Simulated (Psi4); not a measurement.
**C2 (SMILES [C]#[C]) at TPSS/heavy-aug-cc-pVDZ (sweep point 3)**

Aim: the vertical ionisation energy of C2 at TPSS/heavy-aug-cc-pVDZ (sweep point 3), from 2 runs. 

Program for the calculation: Psi4 1.11.

## (1) The system as given

C2: 2 atoms, total charge 0, spin state singlet. As SMILES, `[C]#[C]`. The coordinates come from a GFN2-xTB relaxation.

Bond lengths: C1–C2 1.161 Å.

## (2) A single-point energy at TPSS/heavy-aug-cc-pVDZ (sweep point 3)

c2.dat reads:

```
memory 1600 MB

molecule {
  C      0.000000     0.000000     0.000000
  C      0.000000     0.000000     1.160760
  symmetry c1
}

set globals {
  basis                heavy-aug-cc-pVDZ
  reference            rks
  puream               true
  scf_type             pk
  dft_radial_points    99
  dft_spherical_points 590
}

energy_value, wavefunction = energy('tpss', return_wfn=True)
print_variables()
```

Launch:

```
$ psi4 -i c2.dat -o c2.out -n 1
```

c2.out:

```text
[...]
  Running in c1 symmetry.
[...]
  Nuclear repulsion =   16.411988338778041
[...]
  Multiplicity = 1
[...]
  Nalpha       = 6
  Nbeta        = 6
[...]
    Number of basis functions: 46
[...]
   @RKS iter   1:   -75.74495632581822   -2.55774e-01   1.03872e-02 ADIIS/DIIS
[...]
   @RKS iter   7:   -75.89828611045149   -5.89354e-09   6.93181e-08 DIIS
[...]
    Orbital Energies [Eh]
    ---------------------
    Doubly Occupied:
       1A    -10.087166     2A    -10.084182     3A     -0.754041
       4A     -0.369538     5A     -0.306222     6A     -0.306222
[...]
  @RKS Final Energy:   -75.89828611045149
   => Energetics <=
    Nuclear Repulsion Energy =             16.4119883387780412
    One-Electron Energy =                -133.4741142815208264
    Two-Electron Energy =                  51.8292626529920426
    DFT Exchange-Correlation Energy =     -10.6654228207007531
    Empirical Dispersion Energy =           0.0000000000000000
    VV10 Nonlocal Energy =                  0.0000000000000000
    Total Energy =                        -75.8982861104514939
[...]
 Multipole Moments:
 ------------------------------------------------------------------------------------
     Multipole            Electronic (a.u.)      Nuclear  (a.u.)        Total (a.u.)
 ------------------------------------------------------------------------------------
 L = 1.  Multiply by 2.5417464519 to convert [e a0] to [Debye]
 Dipole X            :          0.0000000            0.0000000            0.0000000
 Dipole Y            :         -0.0000000            0.0000000           -0.0000000
 Dipole Z            :          0.0000001            0.0000000            0.0000001
 Magnitude           :                                                    0.0000001
[...]
```

It took 4.2 s on 1 thread of AMD EPYC 9R45 (Zen 5), shared host; peak memory 0.61 GiB.

## (3) The doublet cation at the same level

calc.inp reads:

```
memory 1600 mb

molecule {
  1 2
  C      0.000000     0.000000     0.000000
  C      0.000000     0.000000     1.160760
  symmetry c1
}

set {
  basis                heavy-aug-cc-pVDZ
  reference            uks
  puream               true
  scf_type             pk
  dft_radial_points    99
  dft_spherical_points 590
  maxiter              150
}

E = energy("tpss")
```

Launch:

```
$ psi4 -n 1 calc.inp calc.out
```

calc.out:

```text
[...]
  Running in c1 symmetry.
[...]
  Nuclear repulsion =   16.411988338778041
[...]
  Multiplicity = 2
[...]
  Nalpha       = 6
  Nbeta        = 5
[...]
    Number of basis functions: 46
[...]
   @UKS iter   1:   -75.29820846880672    1.90974e-01   7.92806e-03 DIIS/ADIIS
[...]
   @UKS iter   8:   -75.42601760274432   -8.69109e-09   1.31493e-07 DIIS
[...]
   @S^2 Observed:                7.519741054E-01
[...]
    Orbital Energies [Eh]
    ---------------------
    Alpha Occupied:
       1A    -10.521750     2A    -10.518761     3A     -1.185740
       4A     -0.735296     5A     -0.732889     6A     -0.686768
    Alpha Virtual:
       7A     -0.651989     8A     -0.385434     9A     -0.349398
      10A     -0.161914    11A     -0.130371    12A     -0.123108
      13A     -0.122229    14A     -0.085071    15A     -0.053503
      16A     -0.048848    17A      0.007022    18A      0.007300
      19A      0.022496    20A      0.110381    21A      0.122150
      22A      0.156969    23A      0.167788    24A      0.214033
      25A      0.214445    26A      0.243986    27A      0.255049
[...]
  @UKS Final Energy:   -75.42601760274432
   => Energetics <=
    Nuclear Repulsion Energy =             16.4119883387780412
    One-Electron Energy =                -128.6195380621144579
    Two-Electron Energy =                  47.1370018012307810
    DFT Exchange-Correlation Energy =     -10.3554696806386950
    Empirical Dispersion Energy =           0.0000000000000000
    VV10 Nonlocal Energy =                  0.0000000000000000
    Total Energy =                        -75.4260176027443237
[...]
 Multipole Moments:
 ------------------------------------------------------------------------------------
     Multipole            Electronic (a.u.)      Nuclear  (a.u.)        Total (a.u.)
 ------------------------------------------------------------------------------------
 L = 1.  Multiply by 2.5417464519 to convert [e a0] to [Debye]
 Dipole X            :          0.0000000            0.0000000            0.0000000
 Dipole Y            :          0.0000000            0.0000000            0.0000000
 Dipole Z            :         -0.0000070            0.0000000           -0.0000070
 Magnitude           :                                                    0.0000070
[...]
```

It took 6.3 s on 1 thread of AMD EPYC 9R45 (Zen 5), shared host; peak memory 0.62 GiB.

## (4) Outcome

At TPSS/heavy-aug-cc-pVDZ (sweep point 3):

| quantity | value |
| --- | --- |
| singlet C2: total energy | -75.89829 Eh |
| singlet C2: dipole moment | 0.00 D |
| singlet C2: HOMO energy | -8.33 eV |
| singlet C2: LUMO energy | -7.83 eV |
| singlet C2: HOMO–LUMO gap | 0.50 eV |
| doublet cation: total energy | -75.42602 Eh |
| doublet cation: HOMO energy (highest over α and β) | -18.39 eV |
| doublet cation: LUMO energy (lowest over α and β) | -17.74 eV |
| doublet cation: ⟨S²⟩ | 0.752 |
| vertical ionisation energy (to the doublet cation) | 12.851 eV |

The vertical ionisation energy comes to 12.85 eV (1240 kJ/mol). The negative HOMO energy of the first species, 8.33 eV, lies 4.52 eV below that difference.
